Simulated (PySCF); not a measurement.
Molecule: `C#CCCC`, C5H8.

Molfile (atoms numbered from 1):
```
C5H8
     RDKit          3D

 13 12  0  0  0  0  0  0  0  0999 V2000
    3.0153    0.0060   -0.3742 C   0  0  0  0  0  0  0  0  0  0  0  0
    1.8298   -0.2357   -0.4290 C   0  0  0  0  0  0  0  0  0  0  0  0
    0.3984   -0.5039   -0.4759 C   0  0  0  0  0  0  0  0  0  0  0  0
   -0.4294    0.4262    0.4153 C   0  0  0  0  0  0  0  0  0  0  0  0
   -1.9167    0.1250    0.3459 C   0  0  0  0  0  0  0  0  0  0  0  0
    4.0670    0.2180   -0.3277 H   0  0  0  0  0  0  0  0  0  0  0  0
    0.0515   -0.4211   -1.5212 H   0  0  0  0  0  0  0  0  0  0  0  0
    0.2197   -1.5538   -0.1831 H   0  0  0  0  0  0  0  0  0  0  0  0
   -0.0697    0.3367    1.4534 H   0  0  0  0  0  0  0  0  0  0  0  0
   -0.2365    1.4694    0.1162 H   0  0  0  0  0  0  0  0  0  0  0  0
   -2.1333   -0.9063    0.6679 H   0  0  0  0  0  0  0  0  0  0  0  0
   -2.4930    0.8027    0.9929 H   0  0  0  0  0  0  0  0  0  0  0  0
   -2.3021    0.2373   -0.6803 H   0  0  0  0  0  0  0  0  0  0  0  0
  1  2  3  0
  2  3  1  0
  3  4  1  0
  4  5  1  0
  1  6  1  0
  3  7  1  0
  3  8  1  0
  4  9  1  0
  4 10  1  0
  5 11  1  0
  5 12  1  0
  5 13  1  0
M  END
```

Geometry PBE0-D3(BJ)/def2-SVP throughout; GIAO in PySCF, gas phase, one conformer, non-relativistic; equivalent atoms averaged; basis pcSseg-2.

(1) How do the absolute shieldings σ depend on the functional? (ppm; last column core-seconds on shared hosts with different chips, so compare them loosely; the GGAs took longer than the global hybrids here, which isn't the general rule, and the cause wasn't traced)

(2) Which nucleus moves most, in ppm?

Results:

(1) 
```tsv
functional	kind	C2	C1	C4	C3	C5	H6	H7/H8	H9/H10	H11/H12/H13	core-s
HF	Hartree–Fock	103.4	114.9	165.5	171.2	174.9	29.51	29.80	30.22	30.74	18
LDA	LDA	84.8	104.4	151.8	154.3	164.8	29.37	28.57	29.10	29.87	38
PBE	GGA	89.8	109.0	149.6	153.1	162.5	29.71	28.98	29.53	30.25	44
BLYP	GGA	86.7	107.5	143.5	148.0	157.4	29.88	29.17	29.71	30.40	46
BP86	GGA	90.2	109.0	149.6	153.1	162.2	29.73	29.05	29.59	30.31	47
OPBE	GGA	98.0	115.4	156.0	158.9	167.5	29.73	29.00	29.56	30.31	46
KT2	GGA	100.3	117.5	152.6	156.5	165.7	29.43	28.92	29.51	30.25	49
KT3	GGA	101.1	118.7	151.0	155.3	164.0	29.67	29.10	29.69	30.41	47
B97-D	GGA	93.8	112.7	148.7	152.9	161.5	29.86	29.19	29.74	30.44	47
B3LYP	global hybrid	89.7	108.1	149.4	153.8	162.0	29.78	29.27	29.78	30.44	34
PBE0	global hybrid	93.5	110.1	156.2	159.7	167.6	29.62	29.16	29.66	30.34	34
mPW1PW91	global hybrid	93.3	109.7	155.5	159.1	166.9	29.67	29.21	29.71	30.39	36
WP04	global hybrid	89.8	104.8	142.2	146.3	154.3	30.11	29.55	30.06	30.71	24
B97-2	global hybrid	95.8	112.3	155.1	158.8	166.5	29.74	29.26	29.77	30.44	22
BHandHLYP	global hybrid	94.4	110.0	156.2	160.9	167.5	29.64	29.43	29.89	30.51	24
CAM-B3LYP	range-separated hybrid	90.5	107.8	154.1	158.5	166.1	29.63	29.31	29.75	30.39	32
wB97X-D	range-separated hybrid	93.3	109.4	156.7	160.5	167.9	29.65	29.36	29.80	30.46	55
LC-wPBE	range-separated hybrid	93.2	107.7	162.9	165.8	172.6	29.62	29.43	29.80	30.44	38
```

(2) C3 (propargylic sp3 CH2): from 146.3 ppm with WP04 to 171.2 ppm with HF. The smallest spread is 0.74 ppm, at H6. Proton shifts span only some 12 ppm, so a few tenths of a ppm matter as much there as several ppm in carbon.

Hardware for the timed runs behind this: one thread of Intel Xeon 6975P-C (where recorded). Some machines were shared with other jobs.
